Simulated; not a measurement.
Job for the program: R-revPBE/def2-TZVPPD on C2H2 (SMILES C#C). Files ending in .json are basis or fitting sets from the Basis Set Exchange.

Input:
```yaml
crystal:
  periodic: [false, false, false]
  atoms:
    - {symbol: C, position_ang: [0.13515830, 0.80273764, 0.53672187]}
    - {symbol: C, position_ang: [0.22527198, -0.38889827, 0.45588255]}
    - {symbol: H, position_ang: [0.05846152, 1.86120077, 0.60604576]}
    - {symbol: H, position_ang: [0.30894431, -1.44645933, 0.38108975]}
basis:
  gaussian:
    orbitals: def2-TZVPPD.json
hamiltonian:
  xc: {name: revPBE}
scf: {lower_state_search: off}
```

Question: Predict the final total energy.

Answer: -77.3400 hartree.
